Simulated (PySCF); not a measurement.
Input file for PySCF: U-B3LYP/6-31G* on HCl, a point of a bond scan (R = 2.244 Å).

```python
from pyscf import gto, scf, dft, mp
from pyscf.data.elements import chemcore

mol = gto.M(
    atom='''
    Cl   -0.00000000   -0.00000000   -0.07122300
    H     0.00000000    0.00000000    2.17230157
    ''',
    basis='6-31g*',
    cart=True,
    charge=0, spin=0, verbose=3, max_memory=1800)
mf = dft.UKS(mol, xc='b3lyp')
mf.conv_tol = 1e-8
mf.max_cycle = 100
mf.init_guess_breaksym = True
mf.kernel()
if not mf.converged:
    mf = mf.newton().run(mf.mo_coeff, mf.mo_occ)
for _ in range(4):
    mo, _, stable, _ = mf.stability(return_status=True)
    if stable:
        break
    mf.kernel(mf.make_rdm1(mo, mf.mo_occ))
```

Program output:

```
converged SCF energy = -460.668907325453  <S^2> = 1.1866064e-12  2S+1 = 1
<class 'pyscf.dft.uks.UKS'> wavefunction has an internal instability
converged SCF energy = -460.67288885925  <S^2> = 0.34920358  2S+1 = 1.5481648
<class 'pyscf.dft.uks.UKS'> wavefunction is stable in the internal stability analysis
```

Self-consistency was reached. Its determinant has ⟨S²⟩ = 0.35, a mixture of spin states.

Cost: about 4 core-seconds (a rough figure).
